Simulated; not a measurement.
Abridged output of a molecular run:

```
Functional definition: HF
970 factors; integrals over basis functions are off by at most 1.4e-3 eV
mean field evaluation 1: about -6897.1468 eV, gradient 3.0e1 eV
mean field evaluation 2: about -6897.2793 eV, gradient 3.0e1 eV
mean field evaluation 4: about -6899.6766 eV, gradient 3.4e0 eV
mean field evaluation 8: about -6899.7110 eV, gradient 1.8e-1 eV
mean field -6899.71115748 eV, -253.5597082452 hartree, gradient 2.8e-6 eV, S^2 0.000000; 0 other end points of the search recorded, 0 dependent functions left out
5 core orbitals not correlated: weight in the atoms' cores, before any rotation towards them, 1.000 or more for the frozen orbitals, at most 0.000 for the correlated occupied ones
reference -6899.71115748 eV, -253.5597082452 hartree; 14, 14 occupied and 76, 76 virtual orbitals, 970 factors
second order -19.43095733 eV of doubles, -0.00000000 eV of singles
cycle   1  -19.94390448 eV  change   -5.1e-1 eV  update   9.3e-2
cycle   2  -20.42520523 eV  change   -4.8e-1 eV  update   2.9e-2
cycle   3  -20.54165248 eV  change   -1.2e-1 eV  update   1.4e-2
cycle   4  -20.54080154 eV  change    8.5e-4 eV  update   3.6e-3
cycle   5  -20.54138992 eV  change   -5.9e-4 eV  update   1.4e-3
cycle   6  -20.54191204 eV  change   -5.2e-4 eV  update   3.8e-4
cycle   7  -20.54179995 eV  change    1.1e-4 eV  update   1.4e-4
cycle   8  -20.54175080 eV  change    4.9e-5 eV  update   4.4e-5
cycle   9  -20.54175718 eV  change   -6.4e-6 eV  update   1.9e-5
perturbative correction -0.64993193 eV, -0.0238845577 hartree
Total energy: -6920.90284658 eV, -254.3384884554 hartree
```

Its atoms:

Z-matrix (Å, degrees):
```
C
C 1 1.501
F 1 1.379 2 116.8
C 1 1.551 2 87.0 3 117.1
H 1 1.094 2 115.3 3 -127.3
C 2 1.334 1 93.0 3 -121.6
H 2 1.083 1 132.4 3 62.1
H 4 1.092 1 112.0 2 -110.7
H 4 1.094 1 116.6 2 122.2
H 6 1.084 2 133.1 1 -172.9
```

(1) Which basis set was used?
A. def2-TZVPP
B. def2-SVP
C. def2-QZVPP
D. cc-pV(Q+d)Z

(2) Write the keys of the input that set method, charge and spin (a neutral closed shell needs none for the last two).

Results:

(1) B. It gives 95 functions.

(2) 
```yaml
correlation: {method: ccsd_t}
```

Wall times of runs on this molecule (10 atoms): CCSD(T)/def2-SVP single point, 6.5 s; CCSD(T)/def2-TZVPP single point, 1.9 min. They ran on 2 threads (processor not recorded). The program was a development build.
